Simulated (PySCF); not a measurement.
F4Si, triplet, at the geometry of the source list (a higher spin typed on purpose: for a closed-shell molecule this is an excited state).

Here is a job for PySCF.
```python
from pyscf import gto, scf, dft, solvent

mol = gto.Mole()
mol.atom = '''
    F     1.53260000   -0.16930000    0.25910000
    Si   -0.00350000    0.00010000    0.00020000
    F    -0.33100000    1.47960000   -0.39380000
    F    -0.76870000   -0.37240000    1.31350000
    F    -0.42950000   -0.93800000   -1.17890000
'''
mol.basis = 'def2-svp'
mol.spin = 2
mol.verbose = 4
mol.build()

mf = dft.UKS(mol)
mf.xc = 'b3lyp'
mf = mf.PCM()
mf.with_solvent.method = 'IEF-PCM'
mf.with_solvent.eps = 2.3741
mf.with_solvent.lebedev_order = 11
mf.kernel()
```

Question: What does this run give for the dipole moment, <S^2>, total energy?

Answer: 
```
Quantity              Value
-------------  ------------
dipole moment        0.05 D
<S^2>                 2.004
total energy   -688.3164 Eh
```

These values belong to the state on which the SCF converged, which isn't shown to be the lowest.

Question: Roughly what does it cost on one core?

Answer: very roughly 23 core-seconds.
